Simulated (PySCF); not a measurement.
**MP2/STO-3G run of SiH2Cl2 (dichlorosilane (DCS))**

Aim: the vertical singlet–triplet gap of SiH2Cl2 (dichlorosilane (DCS)) at MP2/STO-3G, from 2 runs. The job is set up through a Python script.

Program for the calculation: PySCF 2.14.0.

6 further runs of the same task are left out: 6 set aside as unsound or not needed.

### Step 1. The system as given

The species is SiH2Cl2 (5 atoms), meant as a singlet with charge 0. SMILES: `Cl[SiH2]Cl`. The shape is that of a PBE0-D4/def2-TZVP optimisation.

Bond lengths: Cl1–Si2 2.040 Å, Si2–Cl3 2.040 Å, Si2–H4 1.476 Å, Si2–H5 1.476 Å. Angles: Cl1–Si2–Cl3 110.1°, Cl1–Si2–H4 108.5°, Cl1–Si2–H5 108.5°, Cl3–Si2–H4 108.5°, Cl3–Si2–H5 108.5°, H4–Si2–H5 112.7°.

### Step 2. The energy at MP2/STO-3G

Contents of input.py:

```python
from pyscf import gto, mp

system = gto.M(
    atom='''
Cl    -1.957945    -0.743418     3.041136
Si     0.258515    -0.135493    -0.054613
Cl    -1.510269     2.261624    -2.501997
H      0.665184    -2.574185    -1.343973
H      2.639003     1.051822     0.781213
''',
    spin=0,
    verbose=4,
    basis='sto-3g',
    max_memory=1860,
    unit='bohr',
)

calc0 = system.RHF()
calc0.conv_tol = 1e-10
calc0.kernel()
if not calc0.converged:
    calc0 = calc0.newton().run(calc0.mo_coeff, calc0.mo_occ)

pt = mp.MP2(calc0, frozen=15).run()
e_tot = pt.e_tot
print('E = %.10f Eh' % e_tot)
```

Run with:

```
$ OMP_NUM_THREADS=1 python input.py
```

The log of the run:

```text
PySCF version 2.14.0

[INPUT] num. atoms = 5
[INPUT] num. electrons = 50
[INPUT] charge = 0
[INPUT] spin (= nelec alpha-beta = 2S) = 0
[INPUT] symmetry False subgroup None
[INPUT] Mole.unit = bohr
[INPUT] Symbol           X                Y                Z      unit          X                Y                Z       unit  Magmom
[INPUT]  1 Cl    -1.036099874235  -0.393399863788   1.609299866508 AA   -1.957945000000  -0.743418000000   3.041136000000 Bohr   0.0
[INPUT]  2 Si     0.136800246681  -0.071699807839  -0.028899955020 AA    0.258515000000  -0.135493000000  -0.054613000000 Bohr   0.0
[INPUT]  3 Cl    -0.799199937159   1.196799880470  -1.323999794190 AA   -1.510269000000   2.261624000000  -2.501997000000 Bohr   0.0
[INPUT]  4 H      0.352000213869  -1.362200038692  -0.711199883692 AA    0.665184000000  -2.574185000000  -1.343973000000 Bohr   0.0
[INPUT]  5 H      1.396500247150   0.556600232344   0.413400116474 AA    2.639003000000   1.051822000000   0.781213000000 Bohr   0.0

nuclear repulsion = 191.963434623564
number of shells = 17
number of NR pGTOs = 87
number of NR cGTOs = 29
basis = sto-3g
ecp = {}

******** <class 'pyscf.scf.hf.RHF'> ********
method = RHF
initial guess = minao
damping factor = 0
level_shift factor = 0
DIIS = <class 'pyscf.scf.diis.CDIIS'>
diis_start_cycle = 1
diis_space = 8
diis_damp = 0
SCF conv_tol = 1e-10
SCF conv_tol_grad = None
SCF max_cycles = 50
direct_scf = True
direct_scf_tol = 1e-13
Set gradient conv threshold to 1e-05
Initial guess from minao.
init E= -1195.31037031586
  HOMO = -0.381779011520544  LUMO = 0.162484254326318  gap/eV = 14.81016
cycle= 1 E= -1195.97808202072  delta_E= -0.668  |g|= 0.292  |ddm|= 2.41
  HOMO = -0.375969893143074  LUMO = 0.252599631344524  gap/eV = 17.10425
cycle= 2 E= -1196.02687266496  delta_E= -0.0488  |g|= 0.0535  |ddm|= 0.764
  HOMO = -0.390431832420466  LUMO = 0.292858540953995  gap/eV = 18.59328
cycle= 3 E= -1196.02814864874  delta_E= -0.00128  |g|= 0.0124  |ddm|= 0.103
  HOMO = -0.393160996372123  LUMO = 0.293146706261983  gap/eV = 18.67538
cycle= 4 E= -1196.0282839357  delta_E= -0.000135  |g|= 0.00155  |ddm|= 0.0452
  HOMO = -0.393165474719527  LUMO = 0.293044980220359  gap/eV = 18.67274
cycle= 5 E= -1196.02828619349  delta_E= -2.26e-06  |g|= 0.000173  |ddm|= 0.00643
  HOMO = -0.393155521565974  LUMO = 0.293093580288769  gap/eV = 18.67379
cycle= 6 E= -1196.02828621999  delta_E= -2.65e-08  |g|= 2.27e-05  |ddm|= 0.000694
  HOMO = -0.393157671172971  LUMO = 0.293085884037174  gap/eV = 18.67364
cycle= 7 E= -1196.02828622048  delta_E= -4.94e-10  |g|= 4.95e-06  |ddm|= 9.2e-05
  HOMO = -0.39315798572623  LUMO = 0.29308647188578  gap/eV = 18.67366
cycle= 8 E= -1196.02828622051  delta_E= -2.86e-11  |g|= 7.67e-07  |ddm|= 2.34e-05
  HOMO = -0.393157899199954  LUMO = 0.293086432915667  gap/eV = 18.67366
Extra cycle  E= -1196.02828622051  delta_E=    0  |g|= 2.81e-07  |ddm|= 2.22e-06
converged SCF energy = -1196.02828622051

******** <class 'pyscf.mp.mp2.RMP2'> ********
nocc = 10, nmo = 14
frozen orbitals 15
E(RMP2) = -1196.07380406095  E_corr = -0.045517840433214
E(SCS-RMP2) = -1196.07992102109  E_corr = -0.0516348005790059
E_corr(same-spin) = -0.00344608608559724
E_corr(oppo-spin) = -0.0420717543476168
E = -1196.0738040609 Eh
```

It took 0.89 s on 1 thread of Arm Neoverse V1, shared host; peak memory 0.12 GiB.

### Step 3. The triplet, same level

Contents of job.py:

```python
from pyscf import gto, mp

molecule = gto.Mole()
molecule.atom = [
    ('Cl', (-1.036100, -0.393400, 1.609300)),
    ('Si', (0.136800, -0.071700, -0.028900)),
    ('Cl', (-0.799200, 1.196800, -1.324000)),
    ('H', (0.352000, -1.362200, -0.711200)),
    ('H', (1.396500, 0.556600, 0.413400)),
]
molecule.spin = 2
molecule.basis = 'sto-3g'
molecule.max_memory = 1860
molecule.verbose = 3
molecule.build()

mf = molecule.UHF()
mf.conv_tol = 1e-10
mf.kernel()
if not mf.converged:
    mf = mf.newton().run(mf.mo_coeff, mf.mo_occ)

pt = mp.MP2(mf, frozen=15).run()
etot = pt.e_tot
print('E = %.10f Eh' % etot)
```

Run with:

```
$ OMP_NUM_THREADS=1 python job.py
```

The log of the run:

```text
WARN: HOMO 0.162484152050992 >= LUMO -0.381779035325617

WARN: HOMO -0.028107379755113 >= LUMO -0.138909534287717

WARN: HOMO -0.0170399818402614 >= LUMO -0.108822943120855

WARN: HOMO -0.0253140550785394 >= LUMO -0.0970394562384628

WARN: HOMO -0.0261630506358524 >= LUMO -0.0963531924149973

WARN: HOMO -0.0303875463336908 >= LUMO -0.092561314821728

WARN: HOMO -0.0313700177699556 >= LUMO -0.0937453072114214

WARN: HOMO -0.0319228510734101 >= LUMO -0.0925910192814686

WARN: HOMO -0.0320798735558202 >= LUMO -0.092279168933413

WARN: HOMO -0.0311071439875185 >= LUMO -0.0940801001137797

WARN: HOMO -0.0317822469499726 >= LUMO -0.0929854978357227

WARN: HOMO -0.0316848866003501 >= LUMO -0.0931493252748021

WARN: HOMO -0.0316952682095415 >= LUMO -0.0931264634156244

WARN: HOMO -0.0316952167386504 >= LUMO -0.0931262973474248

WARN: HOMO -0.0316952274331672 >= LUMO -0.0931262674869467

converged SCF energy = -1195.6542821086  <S^2> = 2.0097243  2S+1 = 3.0064759
E(UMP2) = -1195.70705071813  E_corr = -0.0527686095274015
E(SCS-UMP2) = -1195.70912930081  E_corr = -0.0548471922095351
E = -1195.7070507181 Eh
```

Run time: 0.91 s. Hardware: 1 thread of Arm Neoverse V1, shared host; peak memory 0.12 GiB.

### Step 4. Summary of results

Level: MP2/STO-3G, 15 core orbitals frozen.

| quantity | value |
| --- | --- |
| singlet: total energy | -1196.07380 Eh |
| singlet: dipole moment (Hartree–Fock density) | 2.95 D |
| singlet: HOMO energy (Hartree–Fock orbitals) | -10.70 eV |
| singlet: LUMO energy (Hartree–Fock orbitals) | 7.98 eV |
| singlet: HOMO–LUMO gap (Hartree–Fock orbitals) | 18.67 eV |
| singlet: correlation energy (15 core orbitals frozen) | -45.5 mEh |
| triplet: total energy | -1195.70705 Eh |
| triplet: dipole moment (Hartree–Fock density) | 2.64 D |
| triplet: HOMO energy (Hartree–Fock orbitals) (highest over α and β) | -0.86 eV |
| triplet: correlation energy (15 core orbitals frozen) | -52.8 mEh |
| triplet: ⟨S²⟩ of the reference determinant | 2.010 |
| vertical energy of the triplet above the singlet | 9.980 eV |

In words: At this shape the triplet lies 9.98 eV (230 kcal/mol) above the singlet. In a minimal basis such a difference can be off by several eV, whatever the method.
